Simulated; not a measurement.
Two isomers of C3H4O: A = `OC1C=C1`, B = `C#COC`.

Program: an electronic-structure code. Geometries: PBE0-D4/def2-TZVP. ΔE: electronic, gas phase. CBS: MP2 limit from def2 TZ/QZ plus the TZ coupled-cluster correction, frozen cores. This one scheme is used for every species. DFT in def2-TZVPP. B3LYP here is the variant with VWN-RPA as its local correlation; programs differ in this. One conformer a species, not always the lowest.

Problem. Which isomer does CCSD(T)/CBS put lower? Give the gap. (Estimate.)

Solution. The calculation gave: A, by 6.8 kJ/mol.

Problem. Give E(B) − E(A) in kJ/mol with B2PLYP, r2SCAN-D4, ωB97M-V, B3LYP, PBE-D4, PBE0-D4, B3LYP-D4. (Estimate.)

Solution. The calculation gave: B2PLYP -5.7, r2SCAN-D4 11.0, ωB97M-V 8.6, B3LYP -6.5, PBE-D4 14.7, PBE0-D4 19.0, B3LYP-D4 -5.2. The order is the other way round with B2PLYP, B3LYP, B3LYP-D4.

Largest T1 diagnostic: 0.012.

Leaving LDA and LC-ωPBE aside and taking each functional with its dispersion term where it has one, the values, not all of them listed here, spread over 29.8 kJ/mol, from BLYP-D4 to PBE0-D4. LDA lies +11.8 kJ/mol from PBE without D4. From BLYP to BHLYP (50 % exact exchange), in def2-TZVPP and without D4, E(B) − E(A) moves by +8.2 kJ/mol.

Wall-clock times of runs on species here (8 atoms): BLYP-D4/def2-TZVPP single point (2 runs), 1.8 to 2.6 s each; PBE0-D4/def2-TZVP vibrational analysis, 1.7 min. They ran on 2 threads of Intel Xeon Platinum 8375C (where recorded). Some hosts were shared, so the times are rough. The program was a development build.
